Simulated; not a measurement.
The input, for the program:

```yaml
crystal:
  periodic: [false, false, false]
  atoms:
    - {symbol: P, position_ang: [0.000000, 0.036057, 0.645422]}
    - {symbol: Li, position_ang: [0.000000, -0.001469, -3.402231]}
    - {symbol: H, position_ang: [0.000000, 0.665672, 2.424684]}
    - {symbol: H, position_ang: [0.000000, -1.763586, 1.170511]}
basis:
  gaussian: {orbitals: STO-3G}
magnetization: {spin_polarized: false, initial_magnetization: 2}
hamiltonian: {xc: pbe}
correlation: {method: fic_mrcisd_q, electrons: outside_noble_gas, active_space: {window: {electrons: 4, orbitals: 4}}}
```

```sh
$ dft run in.yaml --threads 1 --pin off --events-out ev --progress --plain --max-ram 2393MiB
```

(1) One thing in this input was set wrong on purpose, beside settings that are merely unusual. What is the gravest fault, and what does the program do?

## Answers

(1) Active space on a functional. How the run ends: refused.
```
Error: invalid value for `correlation.active_space`: it starts from restricted Hartree–Fock orbitals; set hamiltonian.xc: hf without magnetization.spin_polarized
```

Run time: the run behind this (4 atoms in its input) lasted 0.03 s of wall time on one thread of AMD EPYC 9B45. The host was shared with other jobs. The program was a development build.
